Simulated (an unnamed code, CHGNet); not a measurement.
Polycrystal shear modulus (GPa) of 21 elemental metals, computed with the machine-learned potential CHGNet 0.3.0 (trained on PBE and PBE+U data) and with r²SCAN (unnamed code, plane waves, PAW). The set holds measured phases with no doubt noted on the run or the magnetic state but for the caveats below. 5 more of the class have both values but aren't in it, for one of these reasons: built or high-temperature cells, doubts on the run or the magnetic state, unlike cells, values of zero, layered or molecular crystals. Solids without a value at one level (not run, failed, or a magnetic order lost), or held back for tests, aren't counted.

All rows, in order of the shift (worked out from unrounded values):

| solid | CHGNet 0.3.0 | r²SCAN | shift (%) |
|---|---|---|---|
| bcc K | 2.76 | 1.23 | -56 |
| bcc Rb | 1.79 | 0.93 | -48 |
| bcc Li | 5.93 | 5.01 | -15.5 |
| fcc Sr | 6.01 | 5.19 | -13.6 |
| hcp Tl | 3.40 | 4.10 | +21 |
| fcc Pd | 30.6 | 39.5 | +29 |
| fcc Pt | 30.8 | 52.0 | +69 |
| fcc Cu | 31.1 | 59.2 | +90 |
| fcc Ag | 14.6 | 29.8 | +104 |
| bcc Ba | 2.91 | 6.15 | +111 |
| fcc Ca | 4.43 | 9.46 | +113 |
| hcp Mg | 9.60 | 23.9 | +149 |
| fcc Rh | 57.7 | 164 | +184 |
| fcc Au | 7.39 | 22.7 | +207 |
| hcp Y | 7.99 | 24.7 | +210 |
| fcc Ir | 76.8 | 239 | +212 |
| hcp Zn | 14.9 | 52.7 | +253 |
| fcc Pb | 2.47 | 10.3 | +317 |
| hcp Zr | 9.48 | 40.9 | +331 |
| fcc Al | 6.65 | 35.5 | +433 |
| hcp Os | 51.2 | 281 | +450 |

The shift from CHGNet 0.3.0 to r²SCAN has a median of +113 %, and eight in ten lie between -15.5 % and +331 %; r²SCAN is the larger in 17 of 21. Each level is at its own cell, so the shift holds the change of volume too.

The unnamed code's runs of these crystals have no spin polarisation. A magnetic state wasn't tried for fcc Pd, fcc Pt, hcp Y, fcc Rh with meta-GGA or hybrid levels, which favour moments.

Spin–orbit coupling is left out, also for the solids with elements from indium on (fcc Pt, hcp Os, bcc Ba, hcp Tl, fcc Ir, fcc Pb, fcc Au); its size isn't shown.

Each level is taken at its own relaxed cell. The unnamed code's density-functional and Hartree–Fock values are scalar-relativistic unless marked +SOC, with PAW data made under PBE.
